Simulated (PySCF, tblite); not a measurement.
Isomers of C8H11N. All values are computed: GFN2-xTB (tblite) harmonic vibrations without scaling, gas phase. Against measured fundamentals such values can be off by several per cent, at times by over 20. One conformer each.

Electronic energies: PBE0/pcSseg-1 single points on the GFN2-xTB geometries (PySCF, gas phase).

| SMILES | electronic energy, lowest = 0 (kcal/mol) |
| --- | --- |
| CN(C)c1ccccc1 | 13.4 |
| CCCc1ccccn1 | 4.7 |
| CCc1ccccc1N | 0.0 |
| CNCc1ccccc1 | 12.8 |

Q: How do GFN2-xTB zero-point energies change the relative energies?

A: 
```
       SMILES  ZPE (kcal/mol)  of it from modes above 1550 cm⁻¹  electronic (kcal/mol)  with ZPE, lowest = 0 (kcal/mol)  lowest mode (cm⁻¹)  rings
  CCc1ccccc1N           106.4                              53.6                    0.0                              0.0                  86      1
  CCCc1ccccn1           106.4                              52.2                    4.7                              4.7                  31      1
  CNCc1ccccc1           106.0                              52.2                   12.8                             12.5                 11i      1
CN(C)c1ccccc1           105.8                              52.1                   13.4                             12.8                  34      1
```

The zero-point energies span 0.6 kcal/mol, from `CN(C)c1ccccc1` to `CCCc1ccccn1`. Slightly imaginary modes are left out of the zero-point energy: `CNCc1ccccc1` 10.6i cm⁻¹. The order is unchanged.

Q: And how do the electronic energies of GFN2-xTB itself compare?

A: `CCc1ccccc1N` 1.6; `CCCc1ccccn1` 0.0; `CNCc1ccccc1` 11.9; `CN(C)c1ccccc1` 3.8 kcal/mol, lowest = 0. Against the energies above, taken from the same isomer `CCc1ccccc1N`, the largest difference is 11.2 kcal/mol.

Q: What do entropy and thermal enthalpy add at 298.15 K and 1 bar (rigid rotor, harmonic oscillator, one conformer each)?

A: 
```
       SMILES  point group  symmetry number  S (cal/(mol K))  H − H(0) (kcal/mol)  ZPE + H − H(0) − TS (kcal/mol)
  CCc1ccccc1N           C1                1             90.6                 6.15                            85.5
  CCCc1ccccn1           C1                1             93.2                 6.09                            84.7
CN(C)c1ccccc1           Cs                1             93.3                 6.26                            84.2
```

Not tabulated: `CNCc1ccccc1` (lowest mode only 11i cm⁻¹).

Time and hardware: 4 of the runs behind this (PBE0/pcSseg-1 NMR shielding; inputs of 20 atoms) took 37 to 42 s of wall time each, on one thread (processor not recorded).
